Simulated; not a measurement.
The input, for the program:

```yaml
crystal:
  periodic: [false, false, false]
  atoms:
    - {symbol: B, position_ang: [0.000000, 0.000000, 0.342609]}
    - {symbol: S, position_ang: [0.000000, 0.000000, -3.541643]}
    - {symbol: H, position_ang: [0.000000, 0.000000, 3.199034]}
basis:
  gaussian: {orbitals: 6-31G}
correlation: {method: fci, electrons: outside_noble_gas}
```

```sh
$ dft run in.yaml --threads 1 --pin off --events-out ev --progress --plain --max-ram 2393MiB
```

Output:

```
481 factors; integrals over basis functions are off by at most 7.5e-8 eV
mean field evaluation 1: about -11471.5868 eV, gradient 3.4e1 eV
mean field evaluation 2: about -11471.5869 eV, gradient 3.4e1 eV
mean field evaluation 4: about -11486.9625 eV, gradient 2.6e1 eV
mean field evaluation 8: about -11492.3139 eV, gradient 1.0e0 eV
mean field evaluation 16: about -11492.3261 eV, gradient 3.0e-1 eV
mean field evaluation 32: about -11488.8475 eV, gradient 1.0e0 eV
mean field evaluation 64: about -11492.3525 eV, gradient 1.9e0 eV
mean field evaluation 96: about -11486.4544 eV, gradient 8.7e0 eV
mean field evaluation 128: about -11492.3192 eV, gradient 5.5e-4 eV
mean field -11492.40496609 eV, -422.3380926720 hartree, gradient 1.6e-6 eV, S^2 0.000000; 10 other end points of the search recorded, 0 dependent functions left out; unrestricted orbitals would lower it
mean field evaluation 160: about -11492.5721 eV, gradient 1.1e1 eV
determinant -11492.40496609 eV, -422.3380926720 hartree, with singles and doubles -11496.98437060 eV, -422.5063826838 hartree
determinant -11492.31922641 eV, -422.3349417966 hartree, with singles and doubles -11496.85705754 eV, -422.5017040149 hartree
determinant -11492.40496609 eV, -422.3380926720 hartree, with singles and doubles -11497.13151928 eV, -422.5117902981 hartree
determinant -11492.31922641 eV, -422.3349417966 hartree, with singles and doubles -11496.98092119 eV, -422.5062559200 hartree
unrestricted determinant -11495.90939491 eV, -422.4668780558 hartree, S^2 1.9073
6 core orbitals not correlated: weight in the atoms' cores, before any rotation towards them, 1.000 or more for the frozen orbitals, at most 0.000 for the correlated occupied ones
reference -11492.40496609 eV, -422.3380926720 hartree; 5, 5 occupied and 13, 13 virtual orbitals, 481 factors
state -11498.37637108 eV, -422.5575377577 hartree
Total energy: -11498.37637108 eV, -422.5575377577 hartree
```

Ran on 1 thread of Arm Neoverse V1, shared host: 9.1 min wall, 1.7 GiB peak host memory.
